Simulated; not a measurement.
**Loss of CH4: C5H10O → C4H6O + CH4**

Species: C5H10O (vinyl isopropyl ether) `C=COC(C)C`, singlet; C4H6O `C=COC=C`, singlet; CH4 (methane) `C`, singlet. This is a balance of energies; it says nothing on the path, which may need atoms to shift.

Shapes, held fixed at every level: PBE0-D4/def2-TZVP. Flexible molecules stand in one conformer, not always the lowest. Programs: an electronic-structure code. The zero-point and thermal change to 298 K, harmonic and unscaled (PBE0-D4/def2-TZVP), is -13.1 kJ/mol.

```csv
level,kind,ΔH(298 K) (kJ/mol),less CCSD(T)/CBS estimate
HF/def2-SVP,Hartree–Fock,+76.7,-12.7
HF/def2-TZVPP,Hartree–Fock,+62.9,-26.5
SPW92/def2-TZVPP,LDA,+120.6,+31.2
r2SCAN-D4/def2-TZVPP,meta-GGA,+88.6,-0.8
B3LYP-D4/def2-TZVPP,global hybrid,+75.0,-14.4
CCSD/def2-SVP,coupled cluster or CI,+95.3,+5.9
CCSD/def2-TZVPP,coupled cluster or CI,+87.6,-1.8
CCSD(T)/CBS estimate,coupled cluster or CI,+89.4,0.0
```

The highest level, CCSD(T)/CBS estimate, gives ΔH(298 K) = +89.4 kJ/mol; the levels span +62.9 to +120.6. The column of differences is taken from that level and isn't an error. No measured value is set beside it here. The CBS estimate extrapolates MP2 from def2-TZVPP and def2-QZVPP and adds CCSD(T) − MP2 in the triple-zeta set, cores frozen.

Cost: 18 of the runs behind this (inputs of 5 to 16 atoms) took 0.2 s to 2.5 min of wall time each (median 1.9 s), on 2 to 4 threads of AMD EPYC 7R13 or Intel Xeon 6975P-C (where recorded), plus one NVIDIA H100 GPU for 6 of the runs. Some hosts and some GPUs were shared, so the times are rough. The program was a development build.
